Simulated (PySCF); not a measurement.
**CH4O (methanol): levels of theory compared**

We compute a comparison of 6 runs (wB97X-V/STO-3G, MP2/STO-3G, CCSDT(Q)/STO-3G, CCSDTQ/STO-3G, CCSD(T)/STO-3G, FCI/STO-3G) of CH4O (methanol). The job is set up through a Python script.

Program for the calculation: PySCF 2.14.0.

2 further runs of the same task are left out: 2 set aside as unsound or not needed.

## (1) The system as given

CH4O: 6 atoms, total charge 0, spin state singlet. SMILES: `CO`. The C1–H5 distance was set to 1.316 Å, away from the relaxed value.

Bond lengths: C1–O2 1.409 Å, C1–H3 1.090 Å, C1–H4 1.097 Å, O2–H6 0.959 Å. Angles: C1–O2–H6 108.5°, O2–C1–H3 107.0°, O2–C1–H4 112.4°, H3–C1–H4 108.1°. A long bond or contact: C1–H5 1.316 Å.

## (2) The energy at wB97X-V/STO-3G (run 1)

start.xyz

```xyz
6

C     -0.051547    -0.359731    -0.122190
O     -0.128147     0.164169     1.183610
H     -0.827847    -1.120731    -0.207390
H      0.915653    -0.835931    -0.325690
H     -0.272700     0.554400    -1.043400
H      0.548953     0.836169     1.282610
```

job.py

```python
from pyscf import gto, dft

mol = gto.Mole()
mol.atom = 'start.xyz'
mol.charge = 0
mol.basis = 'sto-3g'
mol.verbose = 4
mol.max_memory = 1860
mol.build()

mf = dft.RKS(mol, xc='wb97x-v')
mf.conv_tol = 1e-10
mf.nlcgrids.level = 1
mf.grids.level = 5
mf.kernel()
if not mf.converged:
    mf = mf.newton().run(mf.mo_coeff, mf.mo_occ)

e_final = mf.e_tot
print('E = %.10f Eh' % e_final)
```

Launch:

```console
$ OMP_NUM_THREADS=1 python job.py
```

What it wrote:

```text
PySCF version 2.14.0

[... 83 lines left out ...]
converged SCF energy = -114.128613494829
E = -114.1286134948 Eh
```

Wall time 18 s (1 thread of Arm Neoverse V1, shared host); peak memory 0.18 GiB.

## (3) A single-point energy at MP2/STO-3G (run 2)

run.py

```python
from pyscf import gto, scf, mp

system = gto.Mole()
system.atom = '''
C     -0.051547    -0.359731    -0.122190
O     -0.128147     0.164169     1.183610
H     -0.827847    -1.120731    -0.207390
H      0.915653    -0.835931    -0.325690
H     -0.272700     0.554400    -1.043400
H      0.548953     0.836169     1.282610
'''
system.basis = 'sto-3g'
system.max_memory = 1860
system.charge = 0
system.verbose = 3
system.build()

mf = scf.RHF(system)
mf.conv_tol = 1e-10
mf.kernel()
if not mf.converged:
    mf = mf.newton().run(mf.mo_coeff, mf.mo_occ)

pt = mp.MP2(mf, frozen=2).run()
e_final = pt.e_tot
print('Final energy', e_final)
```

Launch:

```console
$ OMP_NUM_THREADS=1 python run.py
```

What it wrote:

```text
converged SCF energy = -113.517974965178
E(RMP2) = -113.612129227126  E_corr = -0.0941542619478256
E(SCS-RMP2) = -113.623290969928  E_corr = -0.105316004749355
Final energy -113.61212922712613
```

It took 0.87 s on 1 thread of Arm Neoverse V1, shared host; peak memory 0.12 GiB.

Run 3 isn't shown in full; the table further down has it.

## (4) The energy at CCSDTQ/STO-3G (run 4)

input.xyz

```xyz
6

C     -0.051547    -0.359731    -0.122190
O     -0.128147     0.164169     1.183610
H     -0.827847    -1.120731    -0.207390
H      0.915653    -0.835931    -0.325690
H     -0.272700     0.554400    -1.043400
H      0.548953     0.836169     1.282610
```

calc.py

```python
from pyscf import gto, scf, cc

molecule = gto.M(
    atom='input.xyz',
    verbose=4,
    max_memory=1860,
    charge=0,
    basis='sto-3g',
)

mf = scf.RHF(molecule)
mf.conv_tol = 1e-10
mf.kernel()
if not mf.converged:
    mf = mf.newton().run(mf.mo_coeff, mf.mo_occ)

mycc = cc.CCSDTQ(mf, frozen=2)
mycc.kernel()
e_final = mycc.e_tot
print('E = %.10f Eh' % e_final)
```

Launch:

```console
$ OMP_NUM_THREADS=1 python calc.py
```

What it wrote:

```text
PySCF version 2.14.0

[... 58 lines left out ...]
converged SCF energy = -113.517974965178
[... 20 lines left out ...]
Init t2, MP2 energy = -113.612129227236  E_corr(MP2) -0.094154262058
[... 14 lines left out ...]
RCCSDTQ converged
[... 3 lines left out ...]
E = -113.6475445912 Eh
```

Wall time 14 s (1 thread of Arm Neoverse V1, shared host); peak memory 0.13 GiB.

Run 5 isn't shown in full; the table further down has it.

## (5) The energy at FCI/STO-3G (run 6)

run.py

```python
from pyscf import gto, scf, mcscf
from pyscf import fci

mol = gto.M(
    atom='''
C     -0.097410    -0.679793    -0.230906
O     -0.242163     0.310234     2.236699
H     -1.564404    -2.117875    -0.391910
H      1.730333    -1.579681    -0.615465
H     -0.515328     1.047664    -1.971740
H      1.037371     1.580130     2.423782
''',
    basis='sto-3g',
    unit='bohr',
    max_memory=1860,
    verbose=3,
    charge=0,
)

myscf = scf.RHF(mol)
myscf.conv_tol = 1e-10
myscf.kernel()
if not myscf.converged:
    myscf = myscf.newton().run(myscf.mo_coeff, myscf.mo_occ)

cas = mcscf.CASCI(myscf, myscf.mo_coeff.shape[-1] - 2, (mol.nelec[0] - 2, mol.nelec[1] - 2))  # full CI above the frozen core
cas.fcisolver = fci.direct_spin0.FCI(mol)  # even spin states alone
cas.kernel()
print('<S^2> = %.4f' % cas.fcisolver.spin_square(cas.ci, cas.ncas, cas.nelecas)[0])
etot = cas.e_tot
print('Final energy', etot)
```

Launch:

```console
$ OMP_NUM_THREADS=1 python run.py
```

What it wrote:

```text
converged SCF energy = -113.517975059328
CASCI E = -113.647543911919  E(CI) = -48.0617981688967  S^2 = 0.0000000
<S^2> = 0.0000
Final energy -113.64754391191877
```

Run time: 8.7 s. Hardware: 1 thread of Arm Neoverse V1, shared host; peak memory 0.25 GiB.

## (6) The series

```
run            level  integration grid  nlc grid  energy (Eh)  dipole moment (D) of the reference  HOMO energy (eV)  LUMO energy (eV)  wall time
  1   wB97X-V/STO-3G                 5         1  -114.128613                                1.28             -6.77             10.81       18 s
  2       MP2/STO-3G                 –         –  -113.612129                                1.40             -9.45             13.79     0.87 s
  3  CCSDT(Q)/STO-3G                 –         –  -113.647530                                1.40             -9.45             13.79      1.8 s
  4    CCSDTQ/STO-3G                 –         –  -113.647545                                1.40             -9.45             13.79       14 s
  5   CCSD(T)/STO-3G                 –         –  -113.647174                                1.40             -9.45             13.79     0.97 s
  6       FCI/STO-3G                 –         –  -113.647544                                1.40             -9.45             13.79      8.7 s
```

## (7) What came out

| quantity | value |
| --- | --- |
| run 6: total energy | -113.64754 Eh |
| run 6: dipole moment (Hartree–Fock density) | 1.40 D |
| run 6: HOMO energy (Hartree–Fock orbitals) | -9.45 eV |
| run 6: LUMO energy (Hartree–Fock orbitals) | 13.79 eV |
| run 6: HOMO–LUMO gap (Hartree–Fock orbitals) | 23.25 eV |
| run 6: correlation energy (2 core orbitals frozen) | -129.6 mEh |

What this shows: Against full CI in this basis: MP2 +35.4 mEh; CCSDT(Q) +0.0 mEh; CCSDTQ -0.0 mEh; CCSD(T) +0.4 mEh. In runs 1, 2, 3, 4, 5, 6 the basis is minimal, so the values are rough. All runs together took 44 s, the longest 18 s.
